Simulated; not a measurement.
The input, for the program:

```yaml
crystal:
  periodic: [false, false, false]
  atoms:
    - {symbol: F, position_ang: [0.000000, 0.000000, 0.000000]}
    - {symbol: S, position_ang: [0.000000, 0.000000, 1.225000]}
basis:
  gaussian: {orbitals: pcseg-2}
total_charge: 1
magnetization: {spin_polarized: false, initial_magnetization: 2}
hamiltonian: {pseudopotentials: {relativity: none}}
correlation: {active_space: {ras: {orbitals: [5, 2, 51], electrons: 12, max_holes: 2, max_particles: 2}, fixed_orbitals: true}}
output: {forces: true}
```

```sh
$ dft run in.yaml --threads 1 --pin off --events-out ev --progress --plain --max-ram 2393MiB
```

(1) Roughly how long does this take on 1 thread of Arm Neoverse V1, shared host, and how much host memory?

```
404 factors; integrals over basis functions are off by at most 1.4e-3 eV
mean field evaluation 1: about -13507.6006 eV, gradient 4.7e1 eV
mean field evaluation 2: about -13507.6153 eV, gradient 4.7e1 eV
mean field evaluation 4: about -13510.6673 eV, gradient 3.1e0 eV
mean field evaluation 8: about -13510.6933 eV, gradient 6.9e-2 eV
mean field -13510.69327387 eV, -496.5088199378 hartree, gradient 6.8e-6 eV, S^2 2.000000; 0 other end points of the search recorded, 0 dependent functions left out
reference -13510.69327387 eV, -496.5088199378 hartree; 13, 11 occupied and 51, 53 virtual orbitals, 404 factors
state -13519.98324979 eV, -496.8502202559 hartree
the calculation of the forces begins
Total energy: -13519.98324979 eV, -496.8502202559 hartree
Atom 0 at     0.000000     0.000000     0.000000 Å, force    -0.000000     0.000000   -32.920166 eV/Å
Atom 1 at     0.000000     0.000000     1.225000 Å, force     0.000000    -0.000000    32.920166 eV/Å
Dipole moment:     0.000000    -0.000000     0.149053 e Å
```

Natural occupations: 1.9899 1.9788 1.9759 1.9759 1.9627 0.9956 0.9956 0.0194 0.0127 0.0127 0.0102 0.0102 0.0077 0.0065 0.0050 0.0050 0.0043 0.0043 0.0043 0.0032 0.0026 0.0026 0.0022 0.0022.

Forces (eV/Å):
```
F     0.000   0.000 -32.920
S     0.000   0.000  32.920
```

Answers

(1) 20 s wall and 0.38 GiB.
